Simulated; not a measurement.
Pulling on the C2–S3 bond in COS (SMILES O=C=S) (multiplicity 1 held, fragments rigid). Energies count from the point at 1.562 Å.
Geometry at that point (charge 0, multiplicity 1):
```xyz
3

O      0.000     0.000    -1.680
C      0.000     0.000    -0.525
S      0.000     0.000     1.037
```

Restricted levels (R-, RO-) in cc, def2 and unpolarised 6-31G sets keep to the state of the molecule at rest. Unrestricted levels (U-) break spin symmetry where that is lower. Active spaces are followed from a long bond inwards. Levels need not reach the same state.

Cores are frozen in the correlated methods.

Codes used: unnamed code (Gaussian basis) for Hartree–Fock, density functionals and correlated methods.

| level | energy at R = 4.999 Å (kcal/mol) |
|---|---|
| R-HF/cc-pV(D+d)Z | 85.89 |
| U-HF/cc-pV(D+d)Z | 45.39 |
| U-MP2/cc-pV(D+d)Z | 86.18 |
| U-SCS-MP2/cc-pV(D+d)Z | ___ |
| R-CCSD/cc-pV(D+d)Z | 93.56 |
| R-CCSDT/cc-pV(D+d)Z | 94.50 |
| FIC-NEVPT4(SD) on CASSCF(6,5)/cc-pV(D+d)Z | 98.47 |
| FIC-MRCISD on CASSCF(6,5)/cc-pV(D+d)Z | 96.03 |
| FIC-MRCISD+Q on CASSCF(6,5)/cc-pV(D+d)Z | 98.46 |

Q: What belongs in the gaps?

A: 
- U-SCS-MP2/cc-pV(D+d)Z, energy at R = 4.999 Å (kcal/mol): 79.20

Doubts at one or more of the structures used: a restricted determinant that unrestricted orbitals would lower (R-HF/cc-pV(D+d)Z, R-CCSD/cc-pV(D+d)Z, R-CCSDT/cc-pV(D+d)Z); a spin-contaminated determinant (U-HF/cc-pV(D+d)Z, U-MP2/cc-pV(D+d)Z, U-SCS-MP2/cc-pV(D+d)Z).

The program is a code for electronic structure.
